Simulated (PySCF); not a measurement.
# singlet CH2: levels of theory compared

Aim: a comparison of 6 runs (B3LYP/cc-pVDZ, M06-2X/cc-pVDZ, PBE0/cc-pVDZ, r2SCAN/cc-pVDZ, CCSDTQ/cc-pVDZ, NEVPT2(6,6)/cc-pVDZ) of singlet CH2. 

The results are computed with PySCF 2.14.0.

4 further runs of the same task are left out: 4 set aside as unsound or not needed.

**1. The system as given**

The species is CH2 (3 atoms), meant as a singlet with charge 0. SMILES of the parent species: `[CH2]`. The coordinates come from a GFN2-xTB relaxation. That shape belongs to the parent species and isn't relaxed for this state.

Bond lengths: C1–H2 1.062 Å, C1–H3 1.062 Å. Angles: H2–C1–H3 135.1°.

**2. A single-point energy at B3LYP/cc-pVDZ (run 1)**

The input, calc.py:

```python
from pyscf import gto, dft

molecule = gto.Mole()
molecule.atom = [
    ('C', (0.161210, -0.206190, 0.067950)),
    ('H', (0.548430, 0.731710, 0.380840)),
    ('H', (-0.709640, -0.525520, -0.448790)),
]
molecule.max_memory = 1860
molecule.charge = 0
molecule.basis = 'cc-pvdz'
molecule.verbose = 4
molecule.build()

calc0 = dft.RKS(molecule)
calc0.xc = 'b3lyp'
calc0.conv_tol = 1e-10
calc0.grids.level = 5
calc0.kernel()
if not calc0.converged:
    calc0 = calc0.newton().run(calc0.mo_coeff, calc0.mo_occ)

e_tot = calc0.e_tot
print('E(%s) = %.9f' % ('B3LYP', e_tot))
```

Started as:

```console
OMP_NUM_THREADS=1 python calc.py
```

Standard output:

```text
PySCF version 2.14.0

[... 65 lines left out ...]
converged SCF energy = -39.1098420558112
E(B3LYP) = -39.109842056
```

Run time: 2.7 s. Hardware: 1 thread of Intel Xeon Platinum 8488C (Sapphire Rapids), shared host; peak memory 0.18 GiB.

**3. A single-point energy at M06-2X/cc-pVDZ (run 2)**

The input, calc.py:

```python
from pyscf import gto, dft

system = gto.M(
    atom='C 0.161210 -0.206190 0.067950; H 0.548430 0.731710 0.380840; H -0.709640 -0.525520 -0.448790',
    spin=0,
    max_memory=1860,
    basis='cc-pvdz',
    verbose=4,
)

mf = dft.RKS(system)
mf.xc = 'm06-2x'
mf.grids.level = 5
mf.conv_tol = 1e-10
mf.kernel()
if not mf.converged:
    mf = mf.newton().run(mf.mo_coeff, mf.mo_occ)

e_final = mf.e_tot
print('E(%s) = %.9f' % ('M06-2X', e_final))
```

Started as:

```console
OMP_NUM_THREADS=1 python calc.py
```

Standard output:

```text
PySCF version 2.14.0

[... 68 lines left out ...]
converged SCF energy = -39.0846453906561
E(M06-2X) = -39.084645391
```

Wall time 3.6 s (1 thread of Intel Xeon Platinum 8488C (Sapphire Rapids), shared host); peak memory 0.19 GiB.

Runs 3 to 5 aren't shown in full; the table further down has their settings and results.

**4. A single-point energy at NEVPT2(6,6)/cc-pVDZ (run 6)**

The input, calc.py:

```python
import numpy
from pyscf import gto, scf, mp, mcscf, mrpt

molecule = gto.M(
    atom='''
C        0.161210      -0.206190       0.067950
H        0.548430       0.731710       0.380840
H       -0.709640      -0.525520      -0.448790
''',
    charge=0,
    verbose=4,
    max_memory=1860,
    basis='cc-pvdz',
)

myscf = molecule.RHF()
myscf.conv_tol = 1e-10
myscf.kernel()
if not myscf.converged:
    myscf = myscf.newton().run(myscf.mo_coeff, myscf.mo_occ)

pt = mp.MP2(scf.addons.convert_to_uhf(myscf)).run()
noons, natorbs = mcscf.addons.make_natural_orbitals(pt)
print('natural occupations', numpy.round(noons[:40], 4))
cas = mcscf.CASSCF(myscf, 6, 6)
cas.fix_spin_(ss=0.0)
cas.natorb = True
cas.kernel(natorbs)
e_pt2 = mrpt.NEVPT(cas).kernel()
e_final = cas.e_tot + e_pt2
print('E = %.10f Eh' % e_final)
```

Started as:

```console
OMP_NUM_THREADS=1 python calc.py
```

Standard output:

```text
PySCF version 2.14.0

[... 55 lines left out ...]
converged SCF energy = -38.8587461835855
[... 57 lines left out ...]
1-step CASSCF converged in   4 macro ( 43 JK  12 micro) steps
[... 43 lines left out ...]
CASSCF energy = -38.9129923424172
[... 55 lines left out ...]
Nevpt2 Energy = -0.065359179316648
E = -38.9783515217 Eh
```

Wall time 2.2 s (1 thread of Intel Xeon Platinum 8488C (Sapphire Rapids), shared host); peak memory 0.12 GiB.

**5. All runs side by side**

| run | level | integration grid | frozen core orbitals | energy (Eh) | dipole moment (D) of the reference | HOMO energy (eV) | LUMO energy (eV) | wall time |
| --- | --- | --- | --- | --- | --- | --- | --- | --- |
| 1 | B3LYP/cc-pVDZ | 5 | – | -39.109842 | 1.59 | -5.55 | -3.36 | 2.7 s |
| 2 | M06-2X/cc-pVDZ | 5 | – | -39.084645 | 1.62 | -7.11 | -1.72 | 3.6 s |
| 3 | PBE0/cc-pVDZ | 5 | – | -39.049687 | 1.61 | -5.80 | -3.10 | 2.5 s |
| 4 | r2SCAN/cc-pVDZ | 5 | – | -39.072014 | 1.61 | -4.66 | -4.05 | 4.2 s |
| 5 | CCSDTQ/cc-pVDZ | – | 1 | -38.999218 | 1.68 | -9.31 | 1.87 | 10 min |
| 6 | NEVPT2(6,6)/cc-pVDZ | – | – | -38.978352 | 1.68 | -9.31 | 1.87 | 2.2 s |

**6. Outcome**

| quantity | value |
| --- | --- |
| run 6: total energy | -38.97835 Eh |
| run 6: dipole moment (Hartree–Fock density) | 1.68 D |
| run 6: HOMO energy (Hartree–Fock orbitals) | -9.31 eV |
| run 6: LUMO energy (Hartree–Fock orbitals) | 1.87 eV |
| run 6: HOMO–LUMO gap (Hartree–Fock orbitals) | 11.18 eV |

In words: Over runs 1, 2, 3, 4 the dipole moment (its size) runs from 1.59 D (B3LYP/cc-pVDZ) to 1.62 D (M06-2X/cc-pVDZ). Over runs 1, 2, 3, 4 the HOMO–LUMO gap runs from 0.61 eV (r2SCAN/cc-pVDZ) to 5.39 eV (M06-2X/cc-pVDZ). Totals of different functionals can't be ranked against each other. All runs together took 10 min, the longest 10 min.
